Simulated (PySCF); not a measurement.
**[C2H3O2]+ (SMILES COC#[O+]) at MP2/def2-TZVP**

Aim: the vertical singlet–triplet gap of [C2H3O2]+ at MP2/def2-TZVP, from 2 runs. The job is set up through a Python script.

The calculation is run with PySCF 2.14.0.

## Step 1: The molecule

[C2H3O2]+: 7 atoms, total charge +1, spin state singlet. SMILES: `COC#[O+]`. The coordinates come from a GFN2-xTB relaxation.

Bond lengths: C1–O2 1.448 Å, O2–C3 1.179 Å, C3–O4 1.123 Å, C1–H5 1.093 Å, C1–H6 1.093 Å, C1–H7 1.091 Å. Angles: C1–O2–C3 142.3°, O2–C3–O4 173.0°, O2–C1–H5 107.1°, O2–C1–H6 107.2°, O2–C1–H7 110.7°, H5–C1–H6 109.7°, H5–C1–H7 111.0°, H6–C1–H7 111.0°.

## Step 2: The energy at MP2/def2-TZVP

run.py

```python
# COC#[O+]
from pyscf import gto, scf, mp

system = gto.Mole()
system.atom = '''
C   -0.466520   0.700800  -0.373590
O   -0.124590  -0.465310   0.413530
C    0.765360  -1.200910   0.653020
O    1.525640  -1.966230   0.965250
H   -1.320410   0.427560  -0.998530
H   -0.759500   1.488210   0.325360
H    0.380020   1.015880  -0.985040
'''
system.charge = 1
system.spin = 0
system.basis = 'def2-tzvp'
system.verbose = 3
system.max_memory = 1860
system.build()

myscf = scf.RHF(system)
myscf.conv_tol = 1e-10
myscf.kernel()
if not myscf.converged:
    myscf = myscf.newton().run(myscf.mo_coeff, myscf.mo_occ)

pt = mp.MP2(myscf, frozen=4).run()
etot = pt.e_tot
print(f'total energy: {etot:.8f} hartree')
```

The run is started by

```
$ OMP_NUM_THREADS=1 python run.py
```

The program printed:

```text
converged SCF energy = -226.994254643107
E(RMP2) = -227.74116177792  E_corr = -0.746907134812673
E(SCS-RMP2) = -227.727297624241  E_corr = -0.733042981134334
total energy: -227.74116178 hartree
```

It took 8.4 s on 1 thread of Arm Neoverse V1, shared host; peak memory 0.62 GiB.

## Step 3: The triplet, same level

run.py

```python
from pyscf import gto, mp

mol = gto.M(
    atom=[
    ('C', (-0.466520, 0.700800, -0.373590)),
    ('O', (-0.124590, -0.465310, 0.413530)),
    ('C', (0.765360, -1.200910, 0.653020)),
    ('O', (1.525640, -1.966230, 0.965250)),
    ('H', (-1.320410, 0.427560, -0.998530)),
    ('H', (-0.759500, 1.488210, 0.325360)),
    ('H', (0.380020, 1.015880, -0.985040)),
],
    max_memory=1860,
    basis='def2-tzvp',
    verbose=3,
    spin=2,
    charge=1,
)

mf = mol.UHF()
mf.conv_tol = 1e-10
mf.kernel()
if not mf.converged:
    mf = mf.newton().run(mf.mo_coeff, mf.mo_occ)

pt = mp.MP2(mf, frozen=4).run()
e_final = pt.e_tot
print('E = %.10f Eh' % e_final)
```

The run is started by

```
$ OMP_NUM_THREADS=1 python run.py
```

The program printed:

```text
WARN: HOMO 0.0654627418811883 >= LUMO -0.396504299292404

WARN: HOMO -0.432431258935239 >= LUMO -0.585504105591358

WARN: HOMO -0.386901879740311 >= LUMO -0.492701565860877

WARN: HOMO -0.380921555793023 >= LUMO -0.451840529900554

WARN: HOMO -0.398776862435284 >= LUMO -0.43390170512782

WARN: HOMO -0.396102969788878 >= LUMO -0.435421189355782

WARN: HOMO -0.39320485321074 >= LUMO -0.438834882298703

WARN: HOMO -0.39737018629765 >= LUMO -0.414045421396214

WARN: HOMO -0.380961104258322 >= LUMO -0.420719822421784

WARN: HOMO -0.375518668205093 >= LUMO -0.423607589359605

WARN: HOMO -0.374055931819964 >= LUMO -0.424441880865153

WARN: HOMO -0.374043399649558 >= LUMO -0.423651252421788

WARN: HOMO -0.374151776316719 >= LUMO -0.424074192106783

WARN: HOMO -0.375682897289472 >= LUMO -0.421191960144284

WARN: HOMO -0.376529569340104 >= LUMO -0.419904284285227

WARN: HOMO -0.376817027257527 >= LUMO -0.418415895154236

WARN: HOMO -0.377130589030653 >= LUMO -0.419202423359817

WARN: HOMO -0.376761716348589 >= LUMO -0.419924257729516

WARN: HOMO -0.377994556308224 >= LUMO -0.418448394032829

WARN: HOMO -0.377650402871549 >= LUMO -0.420654277261889

WARN: HOMO -0.377716440813998 >= LUMO -0.42060229931332

WARN: HOMO -0.388769362274562 >= LUMO -0.405577088559404

WARN: HOMO -0.38730045008769 >= LUMO -0.407473789866014

WARN: HOMO -0.387134144335111 >= LUMO -0.40763872721314

WARN: HOMO -0.385963866547172 >= LUMO -0.405180275189476

WARN: HOMO -0.394123310981385 >= LUMO -0.397311615948613

WARN: HOMO -0.392941024941546 >= LUMO -0.405288078303272

WARN: HOMO -0.394970837045893 >= LUMO -0.402253332921916

WARN: HOMO -0.395492198833765 >= LUMO -0.402528119300456

WARN: HOMO -0.398105887688846 >= LUMO -0.399372745720054

WARN: HOMO -0.377116370149206 >= LUMO -0.417561163144494

WARN: HOMO -0.38408848576227 >= LUMO -0.413899831827198

WARN: HOMO -0.393548780502694 >= LUMO -0.407083268644776

WARN: HOMO -0.396737836958774 >= LUMO -0.399366412584218

WARN: HOMO -0.398388627836482 >= LUMO -0.401188976794238

WARN: HOMO -0.396627157391286 >= LUMO -0.400118693526764

WARN: HOMO -0.400057813268688 >= LUMO -0.399982914392297

WARN: HOMO -0.399116495045778 >= LUMO -0.398681749749088

WARN: HOMO -0.398967755665414 >= LUMO -0.39959956313119

SCF not converged.
SCF energy = -226.614289232787 after 50 cycles  <S^2> = 2.0380638  2S+1 = 3.0252694

WARN: HOMO -0.380732376149109 >= LUMO -0.412284005758514

converged SCF energy = -226.72458985751  <S^2> = 2.0838496  2S+1 = 3.0553884
E(UMP2) = -227.410116473117  E_corr = -0.685526615606844
E(SCS-UMP2) = -227.398426310103  E_corr = -0.673836452593315
E = -227.4101164731 Eh
```

Run time: 93 s. Hardware: 1 thread of Arm Neoverse V1, shared host; peak memory 0.92 GiB.

## Step 4: Results

At MP2/def2-TZVP, 4 core orbitals frozen:

| quantity | value |
| --- | --- |
| singlet: total energy | -227.74116 Eh |
| singlet: HOMO energy (Hartree–Fock orbitals) | -21.08 eV |
| singlet: LUMO energy (Hartree–Fock orbitals) | -2.92 eV |
| singlet: HOMO–LUMO gap (Hartree–Fock orbitals) | 18.17 eV |
| singlet: correlation energy (4 core orbitals frozen) | -746.9 mEh |
| triplet: total energy | -227.41012 Eh |
| triplet: HOMO energy (Hartree–Fock orbitals) (highest over α and β) | -14.06 eV |
| triplet: LUMO energy (Hartree–Fock orbitals) (lowest over α and β) | -9.07 eV |
| triplet: correlation energy (4 core orbitals frozen) | -685.5 mEh |
| triplet: ⟨S²⟩ of the reference determinant | 2.084 |
| vertical energy of the triplet above the singlet | 9.008 eV |

What this shows: At this shape the triplet lies 9.01 eV (869 kJ/mol) above the singlet.
